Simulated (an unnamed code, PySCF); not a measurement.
Reaction: HCl (SMILES Cl) → Cl (doublet) + H (doublet) (the Cl-H bond breaks)
Each species at its own B3LYP-D3(BJ)/def2-TZVP minimum (unnamed code).

Property: bond dissociation energy (enthalpy at 298 K, ideal-gas terms from PySCF's Hessians at B3LYP-D3(BJ)/def2-TZVP), in kJ/mol. Radicals and triplets start from unrestricted determinants; spin-orbit coupling is neglected. CBS(X,Y): correlation extrapolated as X^-3, Hartree-Fock from the larger set (Q,5: extrapolated as (X+1)exp(-9√X)). A bracket is a step between two methods taken in the basis named. Functionals run without relativity, which enters their misses. Double hybrids freeze cores in their MP2 part. '+ core + X2C': CCSD(T) terms for core correlation (cc-pwCVTZ, 1s frozen past Ne) and scalar relativity (cc-pVTZ-DK). Full CI freezes restricted core orbitals, also for open shells; the composite that ends in it estimates full CI at the basis-set limit. Where a partner has so few electrons that a lower coupled-cluster level is exact, that level stands in.

From measured enthalpies of formation at 298 K: 103.1 kcal/mol (Active Thermochemical Tables 1.112 (ions: stationary electron), as tabulated in the package chemicals). The calculations leave out spin-orbit terms.

**Question.** How far off this value is PBE/def2-TZVPD (unnamed code), in which direction, and which of these levels come nearer: B3LYP/def2-TZVPD, B2PLYP/def2-TZVPD, CCSD(T)/CBS(cc-pV(Q+d)Z,cc-pV(5+d)Z) + core + X2C?

**Answer.** PBE gives 430.9 kJ/mol, 0.6 kJ/mol below it. Errors of the others: B3LYP/def2-TZVPD (unnamed code) -7.0; B2PLYP/def2-TZVPD (unnamed code) -10.3; CCSD(T)/CBS(cc-pV(Q+d)Z,cc-pV(5+d)Z) + core + X2C (unnamed code) 4.1; CCSD(T)/CBS(cc-pV(Q+d)Z,cc-pV(5+d)Z) + [CCSDT(Q) - CCSD(T)]/cc-pV(5+d)Z + [FCI - CCSDT(Q)]/cc-pV(D+d)Z + core + X2C (unnamed code) 4.1 kJ/mol. Nearer than PBE as computed: none. This order rests on the missing spin-orbit coupling: it lowers the free Cl atom and so would lower every value here. That accounts for most of the CCSD(T) miss and would take PBE further below the measured value, so PBE's closeness is a cancellation of errors.
